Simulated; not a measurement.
Geometry (Å), basis def2-TZVP:
```xyz
3

C      0.69120    -0.01857    -0.29104
N     -0.41967     0.06231     0.28767
H     -1.20952    -0.32475    -0.26747
```

Output of a run of the program:

```
WARN dft: RAYON_NUM_THREADS=1 ignored (pool sized by the plan → 1); use --threads N
Functional definition: PBE0
integrals: 0.01 GiB planned
379 factors; their error is unknown
mean field: 0.14 GiB planned
mean field evaluation 1: about -2531.5546 eV, gradient 3.0e1 eV
mean field evaluation 2: about -2521.3133 eV, gradient 5.4e1 eV
mean field evaluation 4: about -2534.9853 eV, gradient 1.9e0 eV
mean field evaluation 8: about -2535.0212 eV, gradient 4.2e-2 eV
mean field evaluation 16: about -2535.0283 eV, gradient 4.8e-5 eV
mean field -2535.02832023 eV, -93.1605724647 hartree, gradient 4.8e-5 eV, S^2 2.025223; 0 other end points of the search recorded, 0 dependent functions left out
reference -2535.02834092 eV, -93.1605732248 hartree; 8, 6 occupied and 60, 62 virtual orbitals, 379 factors
Total energy: -2535.02834092 eV, -93.1605732248 hartree
```

Write an input that produces this run.

One answer among several that fit: 
Input:
```yaml
crystal:
  periodic: [false, false, false]
  atoms:
    - {symbol: C, position_ang: [0.69119723, -0.01856736, -0.29104200]}
    - {symbol: N, position_ang: [-0.41966590, 0.06230728, 0.28767439]}
    - {symbol: H, position_ang: [-1.20952209, -0.32474676, -0.26746878]}
basis:
  gaussian:
    orbitals: def2-TZVP
hamiltonian:
  xc: {name: PBE0}
magnetization: {spin_polarized: true, initial_magnetization: 2}
```
